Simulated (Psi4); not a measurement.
# MgH2 (SMILES [H][Mg][H]) at B3LYP/def2-TZVP (sweep point 8)

Aim: the vertical ionisation energy of MgH2 at B3LYP/def2-TZVP (sweep point 8), from 2 runs. 

The results are computed with Psi4 1.11.

2 further runs of the same task are left out: 2 set aside as unsound or not needed.

### Step 1. The molecule

MgH2: 3 atoms, total charge 0, spin state singlet. SMILES: `[H][Mg][H]`. The shape comes from GFN2-xTB, which is rough for such elements, and wasn't checked as a minimum.

Bond lengths: Mg1–H2 1.630 Å, Mg1–H3 1.633 Å. Angles: H2–Mg1–H3 179.9°.

### Step 2. A single-point energy at B3LYP/def2-TZVP (sweep point 8)

calc.dat

```
memory 1600 MB

molecule {
  Mg     0.000850     0.000480     0.000960
  H     -0.017730    -0.021700     1.630720
  H      0.016880     0.021220    -1.631680
  symmetry c1
}

set globals {
  basis def2-TZVP
  puream true
  scf_type pk
  dft_radial_points 99
  dft_spherical_points 590
}

energy("b3lyp")
print_variables()
```

Command:

```
$ psi4 -i calc.dat -o calc.out -n 1
```

calc.out, shortened:

```text
[...]
  Running in c1 symmetry.
[...]
  Nuclear repulsion =    7.946907075330554
[...]
  Multiplicity = 1
[...]
  Nalpha       = 7
  Nbeta        = 7
[...]
    Number of basis functions: 44
[...]
   @RKS iter   1:  -201.20862250720461   -3.24321e-01   7.18997e-03 ADIIS/DIIS
[...]
   @RKS iter   6:  -201.26180671240104   -6.34083e-09   1.98900e-07 DIIS
[...]
    Orbital Energies [Eh]
    ---------------------
    Doubly Occupied:
       1A    -46.814414     2A     -3.101480     3A     -1.847882
       4A     -1.847882     5A     -1.839827     6A     -0.311420
       7A     -0.260738
[...]
  @RKS Final Energy:  -201.26180671240104
   => Energetics <=
    Nuclear Repulsion Energy =              7.9469070753305537
    One-Electron Energy =                -296.4319946236548162
    Two-Electron Energy =                 101.1310005015266142
    DFT Exchange-Correlation Energy =     -13.9077196656034001
    Empirical Dispersion Energy =           0.0000000000000000
    VV10 Nonlocal Energy =                  0.0000000000000000
    Total Energy =                       -201.2618067124010395
[...]
 Multipole Moments:
 ------------------------------------------------------------------------------------
     Multipole            Electronic (a.u.)      Nuclear  (a.u.)        Total (a.u.)
 ------------------------------------------------------------------------------------
 L = 1.  Multiply by 2.5417464519 to convert [e a0] to [Debye]
 Dipole X            :         -0.0051488            0.0025309           -0.0026179
 Dipole Y            :          0.0048767           -0.0024891            0.0023876
 Dipole Z            :         -0.0000000           -0.0000000           -0.0000000
 Magnitude           :                                                    0.0035432
[...]
```

It took 3 s on 1 thread of Intel Xeon Platinum 8488C (Sapphire Rapids), shared host; peak memory 0.41 GiB.

### Step 3. The doublet cation at the same level

h2mg.in

```
memory 1600 mb

molecule {
  1 2
  Mg     0.000850     0.000480     0.000960
  H     -0.017730    -0.021700     1.630720
  H      0.016880     0.021220    -1.631680
  symmetry c1
}

set {
  basis                def2-TZVP
  reference            uks
  puream               true
  scf_type             pk
  dft_radial_points    99
  dft_spherical_points 590
  maxiter              150
}

result, w = energy("b3lyp", return_wfn=True)
print_variables()
```

Command:

```
$ psi4 h2mg.in h2mg.out -n 1
```

h2mg.out, shortened:

```text
[...]
  Running in c1 symmetry.
[...]
  Nuclear repulsion =    7.946907075330554
[...]
  Multiplicity = 2
[...]
  Nalpha       = 7
  Nbeta        = 6
[...]
    Number of basis functions: 44
[...]
   @UKS iter   1:  -200.88707555627030   -2.77437e-03   5.33111e-03 ADIIS/DIIS
[...]
   @UKS iter   7:  -200.90409567170195   -9.21397e-08   4.96289e-07 DIIS
[...]
   @S^2 Observed:                7.786853655E-01
[...]
    Orbital Energies [Eh]
    ---------------------
    Alpha Occupied:
       1A    -47.127847     2A     -3.407450     3A     -2.151947
       4A     -2.151658     5A     -2.151658     6A     -0.630969
       7A     -0.593770
    Alpha Virtual:
       8A     -0.247133     9A     -0.237136    10A     -0.237135
      11A     -0.113777    12A     -0.106963    13A     -0.106962
      14A     -0.067976    15A     -0.066905    16A     -0.066871
      17A      0.054718    18A      0.054719    19A      0.061044
      20A      0.077277    21A      0.139045    22A      0.278365
      23A      0.318442    24A      0.318444    25A      0.358251
[...]
  @UKS Final Energy:  -200.90409567170195
   => Energetics <=
    Nuclear Repulsion Energy =              7.9469070753305537
    One-Electron Energy =                -292.1740059202463726
    Two-Electron Energy =                  97.0108070973805354
    DFT Exchange-Correlation Energy =     -13.6878039241666620
    Empirical Dispersion Energy =           0.0000000000000000
    VV10 Nonlocal Energy =                  0.0000000000000000
    Total Energy =                       -200.9040956717019526
[...]
 Multipole Moments:
 ------------------------------------------------------------------------------------
     Multipole            Electronic (a.u.)      Nuclear  (a.u.)        Total (a.u.)
 ------------------------------------------------------------------------------------
 L = 1.  Multiply by 2.5417464519 to convert [e a0] to [Debye]
 Dipole X            :         -0.0036638            0.0025309           -0.0011329
 Dipole Y            :         -0.0022091           -0.0024891           -0.0046982
 Dipole Z            :         -0.0000000           -0.0000000           -0.0000000
 Magnitude           :                                                    0.0048328
[...]
```

Wall time 4.2 s (1 thread of Intel Xeon Platinum 8488C (Sapphire Rapids), shared host); peak memory 0.41 GiB.

### Step 4. What came out

Level: B3LYP/def2-TZVP (sweep point 8).

```
                                          quantity          value
                        singlet MgH2: total energy  -201.26181 Eh
                       singlet MgH2: dipole moment         0.01 D
                         singlet MgH2: HOMO energy       -7.10 eV
                         singlet MgH2: LUMO energy       -0.71 eV
                       singlet MgH2: HOMO–LUMO gap        6.39 eV
                      doublet cation: total energy  -200.90410 Eh
doublet cation: HOMO energy (highest over α and β)      -14.96 eV
 doublet cation: LUMO energy (lowest over α and β)      -12.42 eV
                              doublet cation: ⟨S²⟩          0.779
vertical ionisation energy (to the doublet cation)       9.734 eV
```

Removing an electron at fixed nuclei costs 9.73 eV (224 kcal/mol). −ε(HOMO) before ionisation, 7.10 eV, is 2.64 eV below this ionisation energy.
